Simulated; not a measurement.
Job for the program: U-CCSDT(Q)/cc-pV(D+d)Z on SiH2 (SMILES [SiH2]), 2S+1 = 3, a spin state set in the input, which need not be the lowest. Files ending in .json are basis or fitting sets from the Basis Set Exchange.

Input:
```yaml
crystal:
  periodic: [false, false, false]
  atoms:
    - {symbol: Si, position_ang: [-0.00026499, 0.09495596, 0.00000000]}
    - {symbol: H, position_ang: [-1.27382041, -0.66825177, 0.00000000]}
    - {symbol: H, position_ang: [1.27753030, -0.66113173, 0.00000000]}
basis:
  gaussian:
    orbitals: cc-pV_D+d_Z.json
magnetization: {spin_polarized: true, initial_magnetization: 2}
correlation: {method: ccsdt_q, electrons: outside_noble_gas}
scf: {omitted_lower_state_checks: [cluster_reference]}
```

Give the final energy of this run.

-290.1120 hartree (reference determinant -290.0148, T1 diagnostic 0.016).
